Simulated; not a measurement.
Input:

```yaml
crystal:
  periodic: [false, false, false]
  atoms:
    - { symbol: B, position_ang: [0.0, 0.0, 0.0] }
    - { symbol: C, position_ang: [0.0, 0.0, 1.95] }
    - { symbol: H, position_ang: [-0.9996, -0.3092, 2.3205] }
    - { symbol: H, position_ang: [0.7676, -0.7111, 2.3205] }
    - { symbol: H, position_ang: [0.232, 1.0203, 2.3205] }
    - { symbol: H, position_ang: [1.0305, 0.0, -0.595] }
    - { symbol: H, position_ang: [-1.0305, 0.0, -0.595] }
    - { symbol: P, position_ang: [-0.283, -2.0781, 0.6969] }
    - { symbol: H, position_ang: [-0.8502, -2.8552, -0.3476] }
    - { symbol: H, position_ang: [0.9722, -2.6288, 1.0676] }
    - { symbol: H, position_ang: [-0.1575, -1.1566, 1.7763] }
basis:
  gaussian: { orbitals: "6-31G*" }
hamiltonian:
  xc: b3lyp
  dispersion: d4
relax:
  f_tol: 0.15
  max_steps: 25
  restrain:
    - { distance: [0, 7], at: 3.11, k: 30.0 }
    - { distance: [10, 1], at: 2.31, k: 30.0 }
    - { distance: [0, 1], at: 1.6, k: 30.0 }
    - { distance: [10, 7], at: 1.42, k: 30.0 }
```

Command:

```bash
$ dft run input.yaml --threads 1 --pin off --max-ram 2048MiB --backend cpu --events-out ev --progress --plain --runs-dir out
```

Hardware: 1 thread of Arm Neoverse V1 (shared host).

Roughly how long does this run take, and how much memory?

37 s, with a peak of 0.14 GiB, for 13 ionic steps.
